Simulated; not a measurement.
A run for the program: R-SVWN5/def2-TZVPPD on C2H3N (SMILES CC#N) with ghost functions. Files ending in .json are basis or fitting sets from the Basis Set Exchange.

Input:
```yaml
crystal:
  periodic: [false, false, false]
  atoms:
    - {symbol: C, position_ang: [0.83021832, -0.15009012, 4.63601023]}
    - {symbol: C, position_ang: [0.46010327, -0.03539093, 3.23570329]}
    - {symbol: N, position_ang: [0.17010732, 0.05454758, 2.12883207]}
    - {symbol: H, position_ang: [1.23913666, -1.14113514, 4.83354770]}
    - {symbol: H, position_ang: [1.58238751, 0.59850805, 4.88551818]}
    - {symbol: H, position_ang: [-0.04455499, 0.00359015, 5.26811276]}
basis:
  gaussian:
    orbitals: def2-TZVPPD.json
    ghost_atoms:
      - {symbol: O, position_ang: [-0.12077657, 0.16146854, -0.88120611]}
      - {symbol: H, position_ang: [0.02235168, 0.11252110, 0.07554706]}
      - {symbol: H, position_ang: [-1.04094350, 0.42390226, -0.97768318]}
hamiltonian:
  xc: {name: SVWN5}
scf: {lower_state_search: off}
```

The head of its log:

```
WARN dft: RAYON_NUM_THREADS=1 ignored (pool sized by the plan → 1); use --threads N
Functional definition: SVWN5
these checks for a lower state are left out or cut short: stability, starts, cluster_reference, orbital_swaps, neighbouring_geometries, increment
integrals: 0.10 GiB planned
990 factors; their error is unknown
mean field: 0.93 GiB planned
mean field evaluation 1: about -3572.9702 eV, gradient 6.4e1 eV
mean field evaluation 2: about -3561.4294 eV, gradient 9.1e1 eV
```

**Question.** Predict the final total energy.

**Answer.** -131.6277 hartree.
